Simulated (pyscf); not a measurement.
Elementary routes open to H₂N–In [singlet] + hydrogen (H₂) in the gas phase (singlet surface):
A. InH [singlet] + ammonia (NH₃) (In–N, H–H broken; H–In, H–N formed)
B. H₂N–InH₂ (H–H broken; H–In, H–In formed)

Optimised with ωB97X-D3(BJ)/def2-SVP in PySCF.

### Question
Rank the routes by free-energy barrier at 1200 K, lowest first, for ωB97M-D3(BJ)/def2-TZVP energies (ideal gas, 1 atm, RRHO with modes under 100 cm⁻¹ raised to 100, one conformer, R ln 2 for chiral ones without a mode under 150 cm⁻¹).

### Answer
A (54.6 kcal/mol), B (97.9 kcal/mol)

Route A is the fastest of these, ahead of the next by 43.3 kcal/mol. The most stable products are those of A (ΔG = +8.7 kcal/mol), so kinetics and thermodynamics agree. At 298 K A is still the fastest. A: On the product side the descent ends in a bound adduct (not fully relaxed), 12.6 kcal/mol under the separated species and 25.6 kcal/mol under the saddle at ωB97X-D3(BJ)/def2-TZVP. Only these routes are compared; each barrier is that of the saddle found, and lower ones may exist. Elements past Kr carry the def2 core potentials, without spin-orbit coupling.
